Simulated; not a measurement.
Input file:

```yaml
crystal:
  periodic: [false, false, false]
  atoms:
    - {symbol: C, position_ang: [0.084376, 0.005225, 1.475031]}
    - {symbol: Ga, position_ang: [-0.080498, 0.013599, -1.716875]}
    - {symbol: C, position_ang: [-0.003878, -0.018825, 0.241844]}
basis:
  gaussian: {orbitals: cc-pVDZ}
magnetization: {spin_polarized: false, initial_magnetization: 1}
correlation: {method: sc_nevpt2, electrons: outside_noble_gas, active_space: {window: {electrons: 3, orbitals: 3}, places: [1, 2]}}
```

```sh
$ dft run in.yaml --threads 1 --pin off --events-out ev --progress --plain --max-ram 2393MiB
```

How does this run end?

Refused. The input was made wrong on purpose (two definitions of the active space), so the run isn't a sound calculation of what was asked.
```
Error: invalid value for `correlation.active_space`: name one of window, places and ras
```

Run time: the run behind this (3 atoms in its input) lasted 0.03 s of wall time on one thread of Intel Xeon Platinum 8488C. The host was shared, and the program was a development build.
